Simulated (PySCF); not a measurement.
## Frontier levels across methods

C₄H₆Cl (charge +1).
SMILES with atom numbers: `[CH2:1]=[CH:2][CH+:3][CH2:4][Cl:5]` (hydrogens: H6, H7 on C1; H8 on C2; H9 on C3; H10, H11 on C4)

Structure used (PBE0-D3(BJ)/def2-SVP), in Å, numbered top down from 1:
```
atom  x, y, z in Å
C1     2.1527    0.3576    0.4009
C2     0.9097   -0.2019    0.3732
C3    -0.2073    0.6125    0.1137
C4    -1.5891    0.1244    0.0443
Cl5   -1.8441    0.6376    1.7535
H6     2.2966    1.4370    0.2796
H7     3.0501   -0.2560    0.5310
H8     0.7745   -1.2800    0.5052
H9    -0.0563    1.6902   -0.0327
H10   -2.2638    0.6887   -0.6106
H11   -1.7158   -0.9613   -0.0422
```

Basis pcSseg-2 throughout (PySCF), one geometry. Isolated species at its PBE0-D3(BJ)/def2-SVP geometry (one conformer only).

**Question.** How do the orbital energies and the gap change with the method?

**Answer.** 
| method | kind | HOMO (eV) | LUMO (eV) | gap (eV) | SCF cycles |
| --- | --- | --- | --- | --- | --- |
| BLYP | GGA | -12.54 | -9.75 | 2.79 | 16 |
| B97-D | GGA | -12.67 | -9.81 | 2.86 | 16 |
| PBE | GGA | -12.72 | -9.93 | 2.79 | 16 |
| KT2 | GGA | -12.76 | -9.85 | 2.91 | 17 |
| OPBE | GGA | -12.76 | -9.91 | 2.85 | 17 |
| BP86 | GGA | -12.80 | -10.00 | 2.80 | 16 |
| KT3 | GGA | -12.80 | -9.88 | 2.93 | 17 |
| LDA | LDA | -12.84 | -10.15 | 2.70 | 16 |
| B97-2 | global hybrid | -13.61 | -9.08 | 4.53 | 14 |
| B3LYP | global hybrid | -13.61 | -9.22 | 4.39 | 14 |
| PBE0 | global hybrid | -13.85 | -9.05 | 4.80 | 14 |
| mPW1PW91 | global hybrid | -13.87 | -9.06 | 4.81 | 14 |
| BHandHLYP | global hybrid | -14.78 | -7.94 | 6.84 | 13 |
| CAM-B3LYP | range-separated hybrid | -15.07 | -7.96 | 7.11 | 14 |
| wB97X-D | range-separated hybrid | -15.58 | -7.30 | 8.28 | 15 |
| HF | Hartree–Fock | -16.21 | -5.10 | 11.11 | 12 |
| LC-wPBE | range-separated hybrid | -16.41 | -6.97 | 9.44 | 14 |

The HOMO spans 3.87 eV, from BLYP down to LC-wPBE, and the gap runs from 2.70 eV (LDA) to 11.11 eV (HF). Over the methods BLYP (0 %), B97-D (0 %), PBE (0 %), KT2 (0 %), OPBE (0 %), BP86 (0 %), KT3 (0 %), LDA (0 %), B97-2 (21 %), B3LYP (20 %), PBE0 (25 %), mPW1PW91 (25 %), BHandHLYP (50 %), HF (100 %), a straight line through the gap against the share of exact exchange rises by 0.82 eV for each 10 % (correlation coefficient 1.000).

The vertical ΔSCF ionisation energy at wB97X-D/def2-SVPD is 16.02 eV; −ε(HOMO) comes closest to it with HF (16.21 eV).

Timing: 16 timed runs behind this (inputs of 11 atoms) needed 16 to 76 s of wall time each (median 42 s), on one thread (processor not recorded). Among them: HF/pcSseg-2 NMR shielding, 16 s; B3LYP/pcSseg-2 NMR shielding, 27 s; BLYP/pcSseg-2 NMR shielding, 42 s; OPBE/pcSseg-2 NMR shielding, 44 s; TDDFT wB97X-D/def2-SVPD, 61 s; LC-wPBE/pcSseg-2 NMR shielding, 76 s. This isn't a like-for-like benchmark.
